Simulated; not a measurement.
Results of r²SCANh (plane waves, PAW) for antifluorite Na2Se.

Run with plane-wave cutoff 520 eV, 6×6×6 k mesh, Fermi–Dirac smearing 0.01 eV, scalar-relativistic PAW data made under PBE.

Cell (relaxed at this level):

```yaml
crystal:
  lattice:
    - [0.00000, 3.38747, 3.38747]
    - [3.38747, 0.00000, 3.38747]
    - [3.38747, 3.38747, 0.00000]
  atoms:
    - { symbol: Na, position: [0.25000, 0.25000, 0.25000] }
    - { symbol: Na, position: [0.75000, 0.75000, 0.75000] }
    - { symbol: Se, position: [0.00000, 0.00000, 0.00000] }
```

Task: Give the computed bulk modulus B0, band gap and pressure derivative B′ of the bulk modulus.

Result: 
bulk modulus B0: 26.5 GPa
band gap: 3.19 eV (on the SCF k mesh) (direct)
pressure derivative B′ of the bulk modulus: 4.3

Spin–orbit coupling is not included.

The computed numbers hold no vibrational or temperature effects.
